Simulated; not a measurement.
# Smallest direct gap on the k points sampled of chalcopyrite CuInS₂ at several levels of theory

No measured gap is given here.

| level (code) | value (eV) | cell (Å³/atom) |
|---|---|---|
| LDA | 0.03 | 20.11 |
| PBE-D3(BJ) | 0.04 | 21.01 |
| PBE-D4 | 0.04 | 21.00 |
| PBEsol-D3(BJ) | 0.08 | 20.14 |
| r²SCAN+SOC | 0.45 | 21.22 |
| r²SCAN-D4 | 0.39 | 20.96 |
| r²SCAN+rVV10 | 0.36 | 20.94 |
| B3LYP (VWN-RPA form) | 1.60 | 21.22 |
| CAM-B3LYP | 4.00 | 21.22 |
| HSE06+SOC | 1.34 | 21.22 |
| PBE0 | 1.99 | 21.22 |
| r²SCAN0 | 2.24 | 21.22 |

Computed values are for a static lattice. Levels without +SOC have no spin–orbit coupling; where heavier elements are present it shifts gaps, mostly down, and can invert bands.  Values are at the level's own equilibrium cell; r²SCAN+SOC at the measured cell; B3LYP (VWN-RPA form) at the measured cell; CAM-B3LYP at the measured cell; HSE06+SOC at the measured cell; PBE0 at the measured cell; r²SCAN0 at the measured cell. Cutoffs and k meshes differ between the levels. The program's density-functional and Hartree–Fock values are scalar-relativistic unless marked +SOC, with PAW data made under PBE.

The program is an electronic-structure code.
